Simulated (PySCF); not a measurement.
Isomers of C3H5ClO and their computed core-level spectra.

Theory: delta-SCF UKS SCAN, pcX-2 on the ionised atom, pcseg-1 elsewhere, spin-free X2C (PySCF). Geometries: PBE0-D3(BJ)/def2-SVP; isolated species, one conformer each.

Line lists (1s up to Mg, 2p3/2 beyond; areas count atoms within a level, one atom standing for each set equivalent by bonding):
1. C 1s: 292.60 (area 1), 292.65 (area 1), 292.76 (area 1) eV; O 1s: 538.91 eV; Cl 2p3/2: 206.17 eV
2. C 1s: 290.73 (area 1), 292.35 (area 1), 292.83 (area 1) eV; O 1s: 538.96 eV; Cl 2p3/2: 206.50 eV
3. C 1s: 291.50 (area 1), 292.35 (area 1), 292.65 (area 1) eV; O 1s: 539.42 eV; Cl 2p3/2: 206.28 eV
4. C 1s: 291.32 (area 1), 291.91 (area 1), 295.07 (area 1) eV; O 1s: 538.86 eV; Cl 2p3/2: 206.15 eV
5. C 1s: 291.75 (area 1), 292.64 (area 1), 294.09 (area 1) eV; O 1s: 538.64 eV; Cl 2p3/2: 206.16 eV
6. C 1s: 290.22 (area 1), 292.71 (area 1), 293.53 (area 1) eV; O 1s: 539.52 eV; Cl 2p3/2: 206.29 eV

Structures:
A. `C1[C@@H](CCl)O1`
B. `O=CCCCl`
C. `O(C)/C=C\Cl`
D. `COC(Cl)=C`
E. `C=C(Cl)CO`
F. `CCC(=O)Cl`

Match each list to its structure.

- 1 = A: another candidate has the same counts of sites, so positions decide. C 1s: 292.60 sp3 carbon bound to oxygen, 292.65 sp3 C–Cl carbon, 292.76 sp3 carbon bound to oxygen; O 1s: 538.91 epoxide oxygen; Cl 2p3/2: 206.17 alkyl chlorine.
- 2 = E: another candidate has the same counts of sites, so positions decide. C 1s: 290.73 terminal =CH2 carbon, 292.35 vinylic C–Cl carbon, 292.83 carbinol carbon (C–OH); O 1s: 538.96 alcohol oxygen; Cl 2p3/2: 206.50 vinyl chlorine.
- 3 = C: another candidate has the same counts of sites, so positions decide. C 1s: 291.50 vinylic C–Cl carbon, 292.35 vinylic carbon bearing oxygen, 292.65 methoxy carbon; O 1s: 539.42 ether oxygen; Cl 2p3/2: 206.28 vinyl chlorine.
- 4 = F: another candidate has the same counts of sites, so positions decide. C 1s: 291.32 methyl carbon, 291.91 sp3 carbon next to a carbonyl, 295.07 acyl halide carbon; O 1s: 538.86 carbonyl oxygen; Cl 2p3/2: 206.15 chlorine bonded to C.
- 5 = B: another candidate has the same counts of sites, so positions decide. C 1s: 291.75 sp3 carbon next to a carbonyl, 292.64 sp3 C–Cl carbon, 294.09 aldehyde carbon; O 1s: 538.64 aldehyde oxygen; Cl 2p3/2: 206.16 alkyl chlorine.
- 6 = D: another candidate has the same counts of sites, so positions decide. C 1s: 290.22 terminal =CH2 carbon, 292.71 methoxy carbon, 293.53 vinylic C–Cl carbon; O 1s: 539.52 ether oxygen; Cl 2p3/2: 206.29 vinyl chlorine.

Spin–orbit and ligand-field terms were added within each 2p shell after the spin-free SCF. 2 of these hole states are spin-contaminated (⟨S²⟩ up to 0.93, against 0.75; counted from 0.85) and less certain.

Time and hardware: 6 timed runs behind this (inputs of 10 atoms) needed 26 to 65 s of wall time each (median 35 s), on one thread of various Arm Neoverse and Intel Xeon processors (where recorded). Some hosts were shared with other jobs.
